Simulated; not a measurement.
Diatomic LiH, closed-shell singlet (the spin of the measured ground state).

D_e counts from the fitted minimum to each atom's lowest state at the same level, without counterpoise. The singlet is restricted.

Correlated levels freeze the inner cores; with def2 sets outer-core shells near the valence are correlated too. CBS: X⁻³ extrapolation of the correlation energy, Hartree–Fock from the larger set.

Run with an electronic-structure code (Gaussian basis) for Hartree–Fock, density functionals and correlated methods.

PBE/def2-TZVPP gives 221.6 kJ/mol for the bond energy D_e.

Task: Predict the shift from PBE, with its sign, for: r2SCAN/def2-TZVPP, B3LYP/def2-TZVPP, wB97M-V/def2-TZVPP, B2PLYP/def2-TZVPP, CCSD(T)/CBS(aug-cc-pVQZ, aug-cc-pV5Z).

Result: r2SCAN/def2-TZVPP 8.3; B3LYP/def2-TZVPP 21.2; wB97M-V/def2-TZVPP 30.7; B2PLYP/def2-TZVPP 13.0; CCSD(T)/CBS(aug-cc-pVQZ, aug-cc-pV5Z) 19.7 kJ/mol. 5 of 5 lie above PBE; the widest gap is to wB97M-V/def2-TZVPP. Against measured D0 [from 0 K enthalpies of formation in NIST CCCBDB] plus the zero-point energy at CCSD(T)/CBS(aug-cc-pVQZ, aug-cc-pV5Z); spin–orbit terms not removed, 241.2 kJ/mol, PBE is off by -19.6 kJ/mol.

The program is a quantum-chemistry and plane-wave code.
